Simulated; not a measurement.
# Strength of the Si–H bond: SiH2(CH3)(NH2) → SiH(CH3)(NH2) + H

Species: SiH2(CH3)(NH2), singlet; SiH(CH3)(NH2), doublet; H atom, doublet. 

Shapes, held fixed at every level: PBE0-D4/def2-TZVP. Flexible molecules stand in one conformer, not always the lowest. Programs: an electronic-structure code. The zero-point and thermal change to 298 K, harmonic and unscaled (PBE0-D4/def2-TZVP), is -18.3 kJ/mol.

| level | kind | ΔH(298 K) (kJ/mol) | less CCSD(T)/CBS estimate | core time (sum over the molecules) |
| --- | --- | --- | --- | --- |
| HF/def2-SVP | Hartree–Fock | +305.9 | -82.5 | – |
| SPW92/def2-TZVPP | LDA | +393.6 | +5.2 | 7 s |
| r2SCAN0-D4/def2-TZVPP | global hybrid | +367.3 | -21.1 | 24 s |
| wB97M-V/def2-TZVPP | range-separated hybrid | +388.2 | -0.2 | 52 s |
| wB97X-V/def2-TZVPP | range-separated hybrid | +384.7 | -3.7 | 39 s |
| CCSD(T)/def2-SVP | coupled cluster or CI | +368.3 | -20.1 | 18 s |
| CCSD(T)/def2-TZVPP | coupled cluster or CI | +381.6 | -6.8 | 1.9 min |
| CCSD(T)/CBS estimate | coupled cluster or CI | +388.4 | 0.0 | 3.2 min |

The highest level, CCSD(T)/CBS estimate, gives ΔH(298 K) = +388.4 kJ/mol; the levels span +305.9 to +393.6. The column of differences is taken from that level and isn't an error. Hartree–Fock misses the correlation of the pair that is broken and comes out low. No measured value is set beside it here. Open shells run unrestricted unless RO is named. The CBS estimate extrapolates MP2 from def2-TZVPP and def2-QZVPP and adds CCSD(T) − MP2 in the triple-zeta set, cores frozen. Core time is wall time times threads, on shared x86 and Arm servers, and rough.

Time and hardware: 21 of the runs behind this (inputs of 9 to 11 atoms) took 1.2 s to 7 min of wall time each (median 7 s), on 2 to 4 threads of Intel Xeon Platinum 8488C (where recorded), plus one NVIDIA H100 GPU for one of the runs. Some hosts and some GPUs were shared, so the times are rough. The program was a development build.
